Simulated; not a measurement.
CsCl-type TlCl was calculated with r²SCAN (plane waves, PAW).

Excerpt of the program's output:

```
Crystal: 2 atoms, lattice volume = 57.685 Å³
Basis set: ecut = 560 eV, 1743 PW (Γ), exchange–correlation on 90×90×90 points (27 copies of the dense FFT grid, shifted against one another)
Bands: 14, of which v1, the nominal top of the filled ones, is band 10 counted from 1 (9 counted from 0)
Symmetry: 48 space group operations
Space group: Pm-3m (ITA 221), of the structure as read, at distance tolerance 3.9e-5 Å
k-points: 56 of 1000
Functional: x = r2scan, c = r2scan; τ floored in thin density (d = 2e-4 eV/Å³)
SCF iter   1: F=—  HF=-12544.457807 eV  |F-HF|=—  |Δ(HF+E_count)|=         —  Δρ=6.78e-3  dr2=2.05e-2  dr2_τ=2.83e-3
SCF iter   2: F=—  HF=-12544.454060 eV  |F-HF|=—  |Δ(HF+E_count)|=   3.75e-3  Δρ=1.65e-3  dr2=1.25e-3  dr2_τ=5.78e-4
  ...
SCF iter   6: F=—  HF=-12544.453968 eV  |F-HF|=—  |Δ(HF+E_count)|=   4.94e-6  Δρ=2.40e-6  dr2=4.65e-9  dr2_τ=4.65e-10
SCF iter   7: F=-12544.453968 eV  HF=-12544.453968 eV  |F-HF|=5.46e-11  |Δ(HF+E_count)|=  5.22e-10  Δρ=3.25e-7  dr2=3.99e-11  dr2_τ=7.76e-12
SCF 1 converged in 7 iterations: F = -12544.453968 eV  dr2 = 3.99e-11
SCF converged after 7 iterations
Free energy (F): -12544.453968 eV
Internal energy: -12544.453968 eV  (E = F + TS)
E sigma→0 (E₀):  -12544.453968 eV
Fermi energy:    5.876941 eV
--- Forces (eV/Å), atoms counted from 1 ---
  atom   1  Tl     0.00000000     0.00000000    -0.00000000
  atom   2  Cl     0.00000000    -0.00000000    -0.00000000
--- Stress (GPa, compression-positive) ---
       -0.529965       0.000000       0.000000
        0.000000      -0.529965       0.000000
        0.000000       0.000000      -0.529965
  P = ⅓ Tr σ = -0.5300 GPa (-5.300 kbar)
```

### Question
Write an input file that produces this run.

### Answer
One answer among several that fit: 
Input:
```yaml
crystal:
  lattice:
    - [3.8638463522, 0.0, 0.0]
    - [0.0, 3.8638463522, 0.0]
    - [0.0, 0.0, 3.8638463522]
  atoms:
    - { symbol: Tl, position: [0.0, 0.0, 0.0] }
    - { symbol: Cl, position: [0.5, 0.5, 0.5] }
basis:
  ecutwfc: 560
  ecutrho_ratio: 4
  xc_grid: 3
kpoints:
  mp_grid: { grid: [10, 10, 10] }
hamiltonian:
  xc: r2scan
  dispersion: none
  pseudopotentials: { kind: paw }
scf:
  occupations: { method: fermi_dirac, width: 0.01 }
  convergence: { dr2_threshold: 0.0000000002 }
output:
  forces: true
  stress: true
  eigenvalues: true
```

The cell is one volume of an energy–volume scan, off the minimum.

The PAW data were made under PBE.
